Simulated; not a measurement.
Molecule: sum formula AlOH3, charge 0, multiplicity 1. SMILES: [OH][AlH2]
Geometry from a B3LYP-D3(BJ)/def2-TZVP optimisation:
```
Al
O 1 1.6999
H 2 0.9581 1 124.14
H 1 1.5709 2 115.84 3 -180.00
H 1 1.5789 4 124.38 2 -180.00
```


Property: enthalpy of formation at 298 K (from the atomisation energy, B3LYP-D3(BJ)/def2-TZVP harmonic zero-point and thermal terms from the program, and the atoms' enthalpies of formation in the G2/97 table; no spin-orbit terms, and no core term in the frozen-core levels), in kcal/mol. Cores are frozen in the correlated levels unless marked. Open shells are spin-unrestricted. Spin-orbit coupling is left out. Non-relativistic. The coupled-cluster limit lacks core correlation, which all-electron functionals hold. Basis-set limits of correlation are two-point, X^-3; Hartree-Fock from the larger set (for Q and 5 zeta extrapolated as (X+1)exp(-9√X)).

```csv
level,program,enthalpy of formation at 298 K (kcal/mol)
HF/cc-pV(Q+d)Z,unnamed code,39.4
SVWN5/def2-TZVPD,unnamed code,-99.2
r2SCAN-D4/def2-TZVPD,unnamed code + dftd4,-57.1
PBE0/def2-QZVPP,unnamed code,-48.7
HSE06-D4/def2-TZVPD,unnamed code + dftd4,-48.3
SCS-MP2/6-31G*,unnamed code,-15.1
```

Question: Predict the CCSD(T)/CBS(cc-pV(Q+d)Z,cc-pV(5+d)Z) result.

Answer: -60.9 kcal/mol, so SCS-MP2/6-31G* differs from it by 45.8 kcal/mol.
